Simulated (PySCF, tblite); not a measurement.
# SiBH4 radical: changes of charge, part 2 of 4

tblite 0.8.0 and PySCF 2.14.0. Atoms count from 0.

## Step 13: Single point (SiBH₄+, B[SiH2+]): wB97X-D3(BJ)/ma-def2-TZVP

Geometry: PBE0-D3(BJ)/ma-def2-SVP.

What the job is given:

```
{"job": {"kind": "sp", "xc": "wB97X", "basis": "ma-def2-TZVP", "d3": "d3bj", "grid": 2}, "charge": 1, "multiplicity": 1}
B     -1.065332    -0.040102    -0.038088
Si     0.923520     0.038239     0.005193
H     -1.687427     0.598515     0.771901
H     -1.601622    -0.723518    -0.872415
H      1.741365    -0.905644     0.810271
H      1.699070     1.045090    -0.764727
```

Log:

```text
coarse grid: 5192 points
cycle   1  E = -316.3904278335  dE =  8.902e-02  |g| = 3.059e-01  |ddm| = 1.585e+00
cycle   2  E = -316.4310576991  dE = -4.063e-02  |g| = 1.223e-01  |ddm| = 4.675e-01
cycle   3  E = -316.4340816175  dE = -3.024e-03  |g| = 2.362e-02  |ddm| = 1.344e-01
cycle   4  E = -316.4343021718  dE = -2.206e-04  |g| = 5.123e-03  |ddm| = 3.729e-02
cycle   5  E = -316.4343207939  dE = -1.862e-05  |g| = 8.569e-04  |ddm| = 9.629e-03
cycle   6  E = -316.4343215122  dE = -7.183e-07  |g| = 2.306e-04  |ddm| = 1.447e-03
final grid: 44624 points
cycle   7  E = -316.4327050392  dE = -8.943e-06  |g| = 1.236e-03  |ddm| = 1.174e-02
cycle   8  E = -316.4327053778  dE = -3.387e-07  |g| = 3.899e-04  |ddm| = 1.207e-03
cycle   9  E = -316.4327054214  dE = -4.352e-08  |g| = 5.491e-05  |ddm| = 4.271e-04
cycle  10  E = -316.4327054233  dE = -1.985e-09  |g| = 1.716e-05  |ddm| = 7.854e-05
converged SCF energy = -316.4327054233
```

Run time: 0.9 s. Hardware: 1 thread of Arm Neoverse V2, shared host; peak memory 0.46 GiB.

## Step 14: Single point (SiBH₄+ (triplet)): wB97X-D3(BJ)/ma-def2-TZVP

Geometry: PBE0-D3(BJ)/ma-def2-SVP, that of another charge or spin state.

What the job is given:

```
{"job": {"kind": "sp", "xc": "wB97X", "basis": "ma-def2-TZVP", "d3": "d3bj", "grid": 2}, "charge": 1, "multiplicity": 3}
B     -1.046694    -0.038476    -0.026574
Si     0.880625     0.034890     0.009115
H     -1.684102     0.986396    -0.049843
H     -1.604699    -1.108928    -0.025394
H      1.775782    -1.157677     0.039712
H      1.682146     1.292791     0.010471
```

Log:

```text
coarse grid: 5192 points
cycle   1  E = -316.2592197184  dE =  2.582e-01  |g| = 2.459e-01  |ddm| = 1.148e+00
cycle   2  E = -316.3116762344  dE = -5.246e-02  |g| = 1.105e-01  |ddm| = 3.611e-01
cycle   3  E = -316.3180596529  dE = -6.383e-03  |g| = 2.142e-02  |ddm| = 1.218e-01
cycle   4  E = -316.3186952625  dE = -6.356e-04  |g| = 6.837e-03  |ddm| = 3.635e-02
cycle   5  E = -316.3188014045  dE = -1.061e-04  |g| = 2.248e-03  |ddm| = 1.194e-02
cycle   6  E = -316.3188171420  dE = -1.574e-05  |g| = 8.068e-04  |ddm| = 4.876e-03
cycle   7  E = -316.3188190413  dE = -1.899e-06  |g| = 2.305e-04  |ddm| = 1.955e-03
final grid: 44624 points
cycle   8  E = -316.3168945227  dE = -9.081e-06  |g| = 9.151e-04  |ddm| = 8.181e-03
cycle   9  E = -316.3168949950  dE = -4.723e-07  |g| = 3.580e-04  |ddm| = 1.133e-03
cycle  10  E = -316.3168950989  dE = -1.039e-07  |g| = 1.018e-04  |ddm| = 4.002e-04
cycle  11  E = -316.3168951365  dE = -3.763e-08  |g| = 5.997e-05  |ddm| = 2.496e-04
cycle  12  E = -316.3168951529  dE = -1.635e-08  |g| = 2.589e-05  |ddm| = 1.900e-04
cycle  13  E = -316.3168951571  dE = -4.243e-09  |g| = 1.134e-05  |ddm| = 1.055e-04
converged SCF energy = -316.3168951571
```

It took 2 s on 1 thread of Arm Neoverse V2, shared host; peak memory 0.46 GiB.

## Step 15: Single point (SiBH₄−): wB97X-D3(BJ)/ma-def2-TZVP

Geometry: PBE0-D3(BJ)/ma-def2-SVP, that of another charge or spin state.

What the job is given:

```
{"job": {"kind": "sp", "xc": "wB97X", "basis": "ma-def2-TZVP", "d3": "d3bj", "grid": 2}, "charge": -1, "multiplicity": 1}
B     -1.046694    -0.038476    -0.026574
Si     0.880625     0.034890     0.009115
H     -1.684102     0.986396    -0.049843
H     -1.604699    -1.108928    -0.025394
H      1.775782    -1.157677     0.039712
H      1.682146     1.292791     0.010471
```

Log:

```text
coarse grid: 5192 points
cycle   1  E = -316.7539990125  dE = -2.366e-01  |g| = 2.617e-01  |ddm| = 1.639e+00
cycle   2  E = -316.7781609711  dE = -2.416e-02  |g| = 1.754e-01  |ddm| = 4.892e-01
cycle   3  E = -316.7893071887  dE = -1.115e-02  |g| = 2.768e-02  |ddm| = 1.891e-01
cycle   4  E = -316.7898528951  dE = -5.457e-04  |g| = 1.080e-02  |ddm| = 5.614e-02
cycle   5  E = -316.7899273137  dE = -7.442e-05  |g| = 3.768e-03  |ddm| = 2.158e-02
cycle   6  E = -316.7899427410  dE = -1.543e-05  |g| = 1.469e-03  |ddm| = 9.715e-03
cycle   7  E = -316.7899474991  dE = -4.758e-06  |g| = 4.811e-04  |ddm| = 7.483e-03
final grid: 44624 points
cycle   8  E = -316.7880547813  dE = -9.573e-06  |g| = 1.639e-03  |ddm| = 1.211e-02
cycle   9  E = -316.7880551694  dE = -3.881e-07  |g| = 1.019e-03  |ddm| = 1.955e-03
cycle  10  E = -316.7880555213  dE = -3.519e-07  |g| = 1.391e-04  |ddm| = 1.078e-03
cycle  11  E = -316.7880555299  dE = -8.562e-09  |g| = 4.517e-05  |ddm| = 1.646e-04
converged SCF energy = -316.7880555299
```

It took 0.9 s on 1 thread of Arm Neoverse V2, shared host; peak memory 0.46 GiB.

## Step 16: Single point (SiBH4− (triplet)): wB97X-D3(BJ)/ma-def2-TZVP

Geometry: PBE0-D3(BJ)/ma-def2-SVP, that of another charge or spin state.

What the job is given:

```
{"job": {"kind": "sp", "xc": "wB97X", "basis": "ma-def2-TZVP", "d3": "d3bj", "grid": 2}, "charge": -1, "multiplicity": 3}
B     -1.046694    -0.038476    -0.026574
Si     0.880625     0.034890     0.009115
H     -1.684102     0.986396    -0.049843
H     -1.604699    -1.108928    -0.025394
H      1.775782    -1.157677     0.039712
H      1.682146     1.292791     0.010471
```

Log:

```text
coarse grid: 5192 points
cycle   1  E = -316.6816474550  dE = -1.642e-01  |g| = 1.849e-01  |ddm| = 1.369e+00
cycle   2  E = -316.7067168096  dE = -2.507e-02  |g| = 1.002e-01  |ddm| = 6.370e-01
cycle   3  E = -316.7137588802  dE = -7.042e-03  |g| = 1.525e-02  |ddm| = 1.395e-01
cycle   4  E = -316.7141603678  dE = -4.015e-04  |g| = 3.922e-03  |ddm| = 1.145e-01
cycle   5  E = -316.7142107553  dE = -5.039e-05  |g| = 1.892e-03  |ddm| = 5.423e-02
cycle   6  E = -316.7142297964  dE = -1.904e-05  |g| = 1.114e-03  |ddm| = 4.185e-02
cycle   7  E = -316.7142381870  dE = -8.391e-06  |g| = 4.958e-04  |ddm| = 3.332e-02
final grid: 44624 points
cycle   8  E = -316.7123431945  dE = -1.076e-05  |g| = 1.196e-03  |ddm| = 1.507e-02
cycle   9  E = -316.7123443606  dE = -1.166e-06  |g| = 5.299e-04  |ddm| = 5.194e-03
cycle  10  E = -316.7123448425  dE = -4.819e-07  |g| = 2.223e-04  |ddm| = 4.075e-03
cycle  11  E = -316.7123451414  dE = -2.990e-07  |g| = 1.394e-04  |ddm| = 3.742e-03
cycle  12  E = -316.7123454446  dE = -3.032e-07  |g| = 5.623e-05  |ddm| = 6.493e-03
cycle  13  E = -316.7123454888  dE = -4.420e-08  |g| = 2.175e-05  |ddm| = 2.206e-03
cycle  14  E = -316.7123454946  dE = -5.750e-09  |g| = 1.061e-05  |ddm| = 4.754e-04
converged SCF energy = -316.7123454946
```

Wall time 2.3 s (1 thread of Arm Neoverse V2, shared host); peak memory 0.46 GiB.

## Step 17: Changes of charge: wB97X-D3(BJ)/ma-def2-TZVP

This step combines the energies above: geometries from PBE0-D3(BJ)/ma-def2-SVP, zero-point and thermal terms from PBE0-D3(BJ)/ma-def2-SVP.

What the job is given:

```
{"job": {"kind": "rx", "dirs": [1, -1], "geom": {"xc": "PBE0", "basis": "ma-def2-SVP", "d3": "d3bj", "grid": 1}, "hess": 1, "level": {"xc": "wB97X", "basis": "ma-def2-TZVP", "d3": "d3bj"}}, "charge": 0, "multiplicity": 2}
B     -1.046694    -0.038476    -0.026574
Si     0.880625     0.034890     0.009115
H     -1.684102     0.986396    -0.049843
H     -1.604699    -1.108928    -0.025394
H      1.775782    -1.157677     0.039712
H      1.682146     1.292791     0.010471
```

Output (the driver's rows laid out field by field):

```text
ionisation and electron attachment, wB97X-D3(BJ)/ma-def2-TZVP // PBE0-D3(BJ)/ma-def2-SVP

row 1
  change                  oxidation
  charge                  1
  multiplicity            1
  vertical_ev             8.4679
  vertical_s2             0.0
  formula                 BH4Si
  smiles                  B[SiH2+]
  kept                    yes
  pieces                  1
  point_group             C2v
  adiabatic_electronic_ev 8.0538
  adiabatic_ev            8.0508
  free_energy_ev          8.0644
  s2                      0.0
  bonds_moved             0 1 1.929 1.991; 1 5 1.492 1.486; 1 4 1.491 1.486
  charge_moved            1 Si 0.486; 0 B 0.202; 5 H 0.084; 4 H 0.084
  vertical_back_ev        7.2335
  relaxation_parent_ev    0.8203
  relaxation_ion_ev       0.4141
  reorganisation_ev       1.2344

row 2
  change                  oxidation
  charge                  1
  multiplicity            3
  vertical_ev             11.2051
  vertical_s2             2.003
  not_relaxed             yes

row 3
  change                  reduction
  charge                  -1
  multiplicity            1
  vertical_ev             1.6158
  vertical_s2             0.0
  left_out                yes

row 4
  change                  reduction
  charge                  -1
  multiplicity            3
  vertical_ev             -0.4444
  vertical_s2             2.006
  not_relaxed             yes
```

Run time: 53 s. Hardware: 1 thread of Arm Neoverse V2, shared host; peak memory 0.46 GiB.

Energy taken up on oxidation, or given off on reduction (eV; adiabatic with zero-point energy):

| change | product | vertical | adiabatic | free energy | reorganisation | ⟨S²⟩ |
| --- | --- | --- | --- | --- | --- | --- |
| oxidation (multiplicity 1) | B[SiH2+] | 8.47 | 8.05 | 8.06 | 1.23 | 0.00 |
| oxidation (multiplicity 3) | – | 11.21 | – | – | – | – |
| reduction (multiplicity 1) | – | 1.62 | – | – | – | – |
| reduction (multiplicity 3) | – | -0.44 | – | – | – | – |

On oxidation to multiplicity 1 charge changes most on Si1 (+0.49 e), B0 (+0.20 e), H5 (+0.08 e); the bond B0–Si1 goes from 1.929 to 1.991 Å.

## Step 18: Single point (SiBH4 radical): wavefunction

Geometry: PBE0-D3(BJ)/ma-def2-SVP.

What the job is given:

```
{"job": {"kind": "sp", "xc": "CCSD(T)", "basis": "ma-def2-TZVP", "grid": 2}, "charge": 0, "multiplicity": 2}
B     -1.046694    -0.038476    -0.026574
Si     0.880625     0.034890     0.009115
H     -1.684102     0.986396    -0.049843
H     -1.604699    -1.108928    -0.025394
H      1.775782    -1.157677     0.039712
H      1.682146     1.292791     0.010471
```

Level: wavefunction single point, frozen core, gas phase.

Log:

```text
final grid: 44624 points
cycle   1  E = -315.8548848718  dE = -2.091e-01  |g| = 1.777e-01  |ddm| = 1.099e+00
cycle   2  E = -315.8883687823  dE = -3.348e-02  |g| = 5.625e-02  |ddm| = 2.150e-01
cycle   3  E = -315.8921963243  dE = -3.828e-03  |g| = 2.007e-02  |ddm| = 9.407e-02
cycle   4  E = -315.8928625522  dE = -6.662e-04  |g| = 8.325e-03  |ddm| = 3.332e-02
cycle   5  E = -315.8930810760  dE = -2.185e-04  |g| = 4.764e-03  |ddm| = 2.077e-02
cycle   6  E = -315.8931882510  dE = -1.072e-04  |g| = 1.752e-03  |ddm| = 2.114e-02
cycle   7  E = -315.8932032706  dE = -1.502e-05  |g| = 5.940e-04  |ddm| = 8.236e-03
cycle   8  E = -315.8932048777  dE = -1.607e-06  |g| = 2.162e-04  |ddm| = 2.566e-03
cycle   9  E = -315.8932050565  dE = -1.788e-07  |g| = 8.720e-05  |ddm| = 7.588e-04
cycle  10  E = -315.8932050819  dE = -2.534e-08  |g| = 2.529e-05  |ddm| = 3.687e-04
cycle  11  E = -315.8932050833  dE = -1.449e-09  |g| = 1.014e-05  |ddm| = 8.608e-05
converged SCF energy = -315.8932050833
E(HF, exact integrals) = -315.8932065730
E(MP2) = -316.0960287989
E(CCSD) = -316.1368084226
E(CCSD(T)) = -316.1448433052
T1 diagnostic = 0.0233
```

Run time: 59 s. Hardware: 1 thread of Arm Neoverse V2, shared host; peak memory 3.7 GiB.

## Step 19: Single point (SiBH4+): wavefunction

Geometry: PBE0-D3(BJ)/ma-def2-SVP, that of another charge or spin state.

Settings changed since step 18:

```diff
@@ -1,2 +1,2 @@
-{"job": {"kind": "sp", "xc": "CCSD(T)", "basis": "ma-def2-TZVP", "grid": 2}, "charge": 0, "multiplicity": 2}
+{"job": {"kind": "sp", "xc": "CCSD(T)", "basis": "ma-def2-TZVP", "grid": 2}, "charge": 1, "multiplicity": 1}
 B     -1.046694    -0.038476    -0.026574
```

With the program's defaults for keys left out, this is: wavefunction single point, frozen core, gas phase.

Log:

```text
final grid: 44624 points
cycle   1  E = -315.5374711155  dE =  1.083e-01  |g| = 3.748e-01  |ddm| = 1.539e+00
cycle   2  E = -315.6057079737  dE = -6.824e-02  |g| = 9.793e-02  |ddm| = 5.101e-01
cycle   3  E = -315.6089189424  dE = -3.211e-03  |g| = 2.492e-02  |ddm| = 1.486e-01
cycle   4  E = -315.6092333480  dE = -3.144e-04  |g| = 3.950e-03  |ddm| = 4.620e-02
cycle   5  E = -315.6092428209  dE = -9.473e-06  |g| = 6.923e-04  |ddm| = 6.951e-03
cycle   6  E = -315.6092431587  dE = -3.379e-07  |g| = 1.604e-04  |ddm| = 1.149e-03
cycle   7  E = -315.6092431815  dE = -2.273e-08  |g| = 3.977e-05  |ddm| = 3.528e-04
cycle   8  E = -315.6092431828  dE = -1.321e-09  |g| = 6.486e-06  |ddm| = 8.781e-05
converged SCF energy = -315.6092431828
E(HF, exact integrals) = -315.6092367888
E(MP2) = -315.7897869419
E(CCSD) = -315.8302290729
E(CCSD(T)) = -315.8357239593
T1 diagnostic = 0.0097
```

Wall time 11 s (1 thread of Arm Neoverse V2, shared host); peak memory 0.76 GiB.

## Step 20: Single point (SiBH4 radical): wavefunction

Geometry: PBE0-D3(BJ)/ma-def2-SVP, that of another charge or spin state.

What the job is given:

```
{"job": {"kind": "sp", "xc": "CCSD(T)", "basis": "ma-def2-TZVP", "grid": 2}, "charge": 0, "multiplicity": 2}
B     -1.065332    -0.040102    -0.038088
Si     0.923520     0.038239     0.005193
H     -1.687427     0.598515     0.771901
H     -1.601622    -0.723518    -0.872415
H      1.741365    -0.905644     0.810271
H      1.699070     1.045090    -0.764727
```

Level: wavefunction single point, frozen core, gas phase.

Log:

```text
final grid: 44624 points
cycle   1  E = -315.8227664002  dE = -2.197e-01  |g| = 1.849e-01  |ddm| = 1.143e+00
cycle   2  E = -315.8616993226  dE = -3.893e-02  |g| = 5.980e-02  |ddm| = 2.691e-01
cycle   3  E = -315.8660357953  dE = -4.336e-03  |g| = 2.056e-02  |ddm| = 9.721e-02
cycle   4  E = -315.8667568263  dE = -7.210e-04  |g| = 7.399e-03  |ddm| = 4.439e-02
cycle   5  E = -315.8668832444  dE = -1.264e-04  |g| = 3.407e-03  |ddm| = 1.893e-02
cycle   6  E = -315.8669161223  dE = -3.288e-05  |g| = 9.155e-04  |ddm| = 1.284e-02
cycle   7  E = -315.8669183719  dE = -2.250e-06  |g| = 2.869e-04  |ddm| = 2.896e-03
cycle   8  E = -315.8669185875  dE = -2.156e-07  |g| = 1.008e-04  |ddm| = 8.841e-04
cycle   9  E = -315.8669186148  dE = -2.735e-08  |g| = 4.674e-05  |ddm| = 3.163e-04
cycle  10  E = -315.8669186222  dE = -7.359e-09  |g| = 1.762e-05  |ddm| = 1.849e-04
converged SCF energy = -315.8669186222
E(HF, exact integrals) = -315.8669213350
E(MP2) = -316.0659200515
E(CCSD) = -316.1079113035
E(CCSD(T)) = -316.1153639711
T1 diagnostic = 0.0198
```

It took 62 s on 1 thread of Arm Neoverse V2, shared host; peak memory 3.7 GiB.

## Step 21: Single point (SiBH4+, B[SiH2+]): wavefunction

Geometry: PBE0-D3(BJ)/ma-def2-SVP.

Settings changed since step 20:

```diff
@@ -1,2 +1,2 @@
-{"job": {"kind": "sp", "xc": "CCSD(T)", "basis": "ma-def2-TZVP", "grid": 2}, "charge": 0, "multiplicity": 2}
+{"job": {"kind": "sp", "xc": "CCSD(T)", "basis": "ma-def2-TZVP", "grid": 2}, "charge": 1, "multiplicity": 1}
 B     -1.065332    -0.040102    -0.038088
```

Method: wavefunction single point, frozen core, gas phase.

Log:

```text
final grid: 44624 points
cycle   1  E = -315.5532835304  dE =  4.983e-02  |g| = 3.577e-01  |ddm| = 1.527e+00
cycle   2  E = -315.6187271291  dE = -6.544e-02  |g| = 9.463e-02  |ddm| = 4.741e-01
cycle   3  E = -315.6224057496  dE = -3.679e-03  |g| = 2.639e-02  |ddm| = 1.400e-01
cycle   4  E = -315.6228012117  dE = -3.955e-04  |g| = 4.409e-03  |ddm| = 4.397e-02
cycle   5  E = -315.6228156117  dE = -1.440e-05  |g| = 8.330e-04  |ddm| = 7.032e-03
cycle   6  E = -315.6228162426  dE = -6.309e-07  |g| = 1.944e-04  |ddm| = 1.489e-03
cycle   7  E = -315.6228162810  dE = -3.846e-08  |g| = 4.007e-05  |ddm| = 4.139e-04
cycle   8  E = -315.6228162824  dE = -1.376e-09  |g| = 6.163e-06  |ddm| = 8.250e-05
converged SCF energy = -315.6228162824
E(HF, exact integrals) = -315.6228125387
E(MP2) = -315.8042092850
E(CCSD) = -315.8443984524
E(CCSD(T)) = -315.8502997661
T1 diagnostic = 0.0131
```

Run time: 11 s. Hardware: 1 thread of Arm Neoverse V2, shared host; peak memory 0.76 GiB.

## Step 22: Single point (SiBH4+ (triplet)): wavefunction

Geometry: PBE0-D3(BJ)/ma-def2-SVP, that of another charge or spin state.

What the job is given:

```
{"job": {"kind": "sp", "xc": "CCSD(T)", "basis": "ma-def2-TZVP", "grid": 2}, "charge": 1, "multiplicity": 3}
B     -1.046694    -0.038476    -0.026574
Si     0.880625     0.034890     0.009115
H     -1.684102     0.986396    -0.049843
H     -1.604699    -1.108928    -0.025394
H      1.775782    -1.157677     0.039712
H      1.682146     1.292791     0.010471
```

Level: wavefunction single point, frozen core, gas phase.

Log:

```text
final grid: 44624 points
cycle   1  E = -315.4138081450  dE =  2.319e-01  |g| = 2.898e-01  |ddm| = 1.105e+00
cycle   2  E = -315.5024203565  dE = -8.861e-02  |g| = 9.273e-02  |ddm| = 3.715e-01
cycle   3  E = -315.5114462124  dE = -9.026e-03  |g| = 3.677e-02  |ddm| = 1.266e-01
cycle   4  E = -315.5140378542  dE = -2.592e-03  |g| = 1.424e-02  |ddm| = 5.967e-02
cycle   5  E = -315.5145973427  dE = -5.595e-04  |g| = 6.115e-03  |ddm| = 2.594e-02
cycle   6  E = -315.5147214204  dE = -1.241e-04  |g| = 2.861e-03  |ddm| = 1.344e-02
cycle   7  E = -315.5147501042  dE = -2.868e-05  |g| = 9.541e-04  |ddm| = 7.620e-03
cycle   8  E = -315.5147528908  dE = -2.787e-06  |g| = 3.126e-04  |ddm| = 2.695e-03
cycle   9  E = -315.5147531657  dE = -2.749e-07  |g| = 1.301e-04  |ddm| = 8.412e-04
cycle  10  E = -315.5147532231  dE = -5.740e-08  |g| = 3.911e-05  |ddm| = 4.016e-04
cycle  11  E = -315.5147532284  dE = -5.342e-09  |g| = 1.772e-05  |ddm| = 1.070e-04
converged SCF energy = -315.5147532284
E(HF, exact integrals) = -315.5147675525
E(MP2) = -315.6886059276
E(CCSD) = -315.7308405017
E(CCSD(T)) = -315.7380676396
T1 diagnostic = 0.0339
```

It took 54 s on 1 thread of Arm Neoverse V2, shared host; peak memory 3.8 GiB.

## Step 23: Single point (SiBH4−): wavefunction

Geometry: PBE0-D3(BJ)/ma-def2-SVP, that of another charge or spin state.

Settings changed since step 22:

```diff
@@ -1,2 +1,2 @@
-{"job": {"kind": "sp", "xc": "CCSD(T)", "basis": "ma-def2-TZVP", "grid": 2}, "charge": 1, "multiplicity": 3}
+{"job": {"kind": "sp", "xc": "CCSD(T)", "basis": "ma-def2-TZVP", "grid": 2}, "charge": -1, "multiplicity": 1}
 B     -1.046694    -0.038476    -0.026574
```

With the program's defaults for keys left out, this is: wavefunction single point, frozen core, gas phase.

Log:

```text
final grid: 44624 points
cycle   1  E = -315.8716315193  dE = -2.259e-01  |g| = 2.439e-01  |ddm| = 1.569e+00
cycle   2  E = -315.9029406938  dE = -3.131e-02  |g| = 9.406e-02  |ddm| = 3.904e-01
cycle   3  E = -315.9070339829  dE = -4.093e-03  |g| = 3.389e-02  |ddm| = 1.336e-01
cycle   4  E = -315.9078634014  dE = -8.294e-04  |g| = 7.017e-03  |ddm| = 5.738e-02
cycle   5  E = -315.9079291404  dE = -6.574e-05  |g| = 3.381e-03  |ddm| = 1.867e-02
cycle   6  E = -315.9079498213  dE = -2.068e-05  |g| = 1.633e-03  |ddm| = 1.134e-02
cycle   7  E = -315.9079544590  dE = -4.638e-06  |g| = 4.834e-04  |ddm| = 6.755e-03
cycle   8  E = -315.9079548343  dE = -3.753e-07  |g| = 1.027e-04  |ddm| = 2.195e-03
cycle   9  E = -315.9079548544  dE = -2.014e-08  |g| = 3.211e-05  |ddm| = 4.831e-04
cycle  10  E = -315.9079548564  dE = -1.975e-09  |g| = 7.889e-06  |ddm| = 1.747e-04
converged SCF energy = -315.9079548564
E(HF, exact integrals) = -315.9079484373
E(MP2) = -316.1549066008
E(CCSD) = -316.1924963780
E(CCSD(T)) = -316.2057167895
T1 diagnostic = 0.0232
```

Wall time 13 s (1 thread of Arm Neoverse V2, shared host); peak memory 0.76 GiB.

(Part 2 of 4 ends here.)
